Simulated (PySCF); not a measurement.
Structure problem from calculated spectra and properties.

Formula: C4H9NO.

* 13C NMR: chemical shifts (computed TMS as zero) by class: 180.0 (1 C), 31.0 (1 C), 28.7 (1 C), 10.2 (1 C) ppm [GIAO B3LYP/pcSseg-2]
* Couplings: largest of the computed one-bond spin–spin couplings (means over like bonds): 13C–1H +143.5 (×3), 13C–1H +134.9 (×3), 13C–1H +128.2 (×2), 15N–1H -95.4, 13C–13C +52.0, 13C–13C +40.6, 17O–13C +28.9, 15N–13C -16.3 Hz [B3LYP/pcJ-1, spin–dipole term left out for some pairs]
* NMR, other nuclei: isotropic shieldings of nuclei other than C and H, by class: 143 (1 N), -92 (1 O) ppm [GIAO B3LYP/pcSseg-2]
* Triplet: lowest triplet excitation (Tamm–Dancoff): 5.21 eV [TDA B3LYP/def2-SVPD]
* UV, strongest line: among the 10 lowest singlet transitions: S4 at 6.95 eV (178 nm, f = 0.115) [TDDFT B3LYP/def2-SVPD]
* Rotational structure: rotational constants A, B, C: 9.364, 2.075, 1.757 GHz [PBE0-D3(BJ)/def2-SVP]
* UV, first state: lowest singlet excitation: 5.69 eV (218 nm, f = 0.001) [TDDFT B3LYP/def2-SVPD]

Gas-phase values; electronic properties from PySCF, density fitting. Levels stand in brackets. The structure is a single PBE0-D3(BJ)/def2-SVP conformer in the gas phase; no vibrational or solvent corrections. Each NMR value is the plain mean over a class of atoms that symmetry, rotation or inversion makes alike.

Question: Give a SMILES that accounts for the data.

Answer: Numbering: `[CH3:1][CH2:2][C:3](=[O:4])[NH:5][CH3:6]`. Its formula, C4H9NO, gives 1 degree of unsaturation: 0 rings and 1 π bond in the structure found. 4 carbons fall into 4 classes; from least to most shielded: amide carbonyl carbon [C3] (180.0 ppm), sp3 carbon next to a carbonyl [C2] (31.0 ppm), N-methyl carbon [C6] (28.7 ppm), methyl carbon [C1] (10.2 ppm). The other shieldings belong to: 143 ppm, amide nitrogen [N5]; -92 ppm, amide oxygen [O4]. The couplings run between: +143.5 Hz, N-methyl carbon [C6] and its hydrogen (with 2 like pairs); +134.9 Hz, methyl carbon [C1] and its hydrogen (with 2 like pairs); +128.2 Hz, sp3 carbon next to a carbonyl [C2] and its hydrogen (with 1 like pair); -95.4 Hz, amide nitrogen [N5] and its hydrogen; +52.0 Hz, sp3 carbon next to a carbonyl [C2] and amide carbonyl carbon [C3]; +40.6 Hz, methyl carbon [C1] and sp3 carbon next to a carbonyl [C2]; +28.9 Hz, amide oxygen [O4] and amide carbonyl carbon [C3]; -16.3 Hz, amide nitrogen [N5] and amide carbonyl carbon [C3]. By its constants the optimised geometry is an asymmetric top. Structure: N-methylpropionamide (`C(C)C(NC)=O`). Computed isomers that give other values at the same levels: `C1COCCN1` (rotational constant A: 4.934 GHz; this holds for the one conformer computed); `CC(=O)N(C)C` (13C chemical shifts (computed TMS as zero) by class: 174.8 (1 C), 36.0 (2 C), 23.5 (1 C) ppm); `CCNC(C)=O` (rotational constant A: 7.396 GHz; this holds for the one conformer computed). The assignments are read from this structure; whether some other isomer fits the data as well wasn't checked.

The values belong to the conformer `[CH3:1][CH2:2][C:3](=[O:4])[NH:5][CH3:6]`: C1–C2–C3–O4 -8°, C2–C3–N5–C6 179°.

Wall-clock times with 15 atoms in the input: B3LYP/pcJ-1 indirect spin-spin coupling, 38 s; PBE0-D3(BJ)/def2-SVP geometry optimisation (3 runs), 23 to 95 s each; B3LYP/pcSseg-2 NMR shielding (2 runs), 49 to 54 s each; TDDFT B3LYP/def2-SVPD, 98 s. They ran on one thread of Arm Neoverse V1 or Intel Xeon Platinum 8488C (where recorded). Each time covers all that its run computed. Some hosts were shared, so the times are rough.
